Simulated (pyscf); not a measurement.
Cl–SnH(Cl)–Cl + water (H₂O) → HO–Sn(Cl)(Cl)–Cl + hydrogen (H₂), a four-centre exchange (singlet surface; H–Sn, H–O broken, O–Sn, H–H formed). Optimised with ωB97X-D3(BJ)/def2-SVP in PySCF. Energies in kcal/mol from the separated reactants.

Small-basis levels: PySCF, no dispersion term, spherical d functions. 

Question: In single points B3LYP/6-31G*+LANL2DZ puts the saddle at 27.0 kcal/mol and the reaction energy at -9.4 kcal/mol. Should these be trusted to within a few kcal/mol? Compare with ωB97M-D3(BJ)/def2-TZVP.

Answer: ωB97M-D3(BJ)/def2-TZVP gives ΔE‡ = 33.4 kcal/mol and ΔE = +1.3 kcal/mol. B3LYP/6-31G*+LANL2DZ lies 6.4 kcal/mol under it in the barrier and 10.7 kcal/mol under it in the reaction energy, so on this step it does not hold to within 3.0 kcal/mol. ωB97M-D3(BJ)/def2-TZVP has limits of its own. On the reactant side the descent ends in a bound adduct (not fully relaxed), 10.4 kcal/mol under the separated species and 42.4 kcal/mol under the saddle at ωB97X-D3(BJ)/def2-TZVP. One saddle was located; it need not be the lowest between these sides. Elements past Kr carry the def2 core potentials, without spin-orbit coupling.
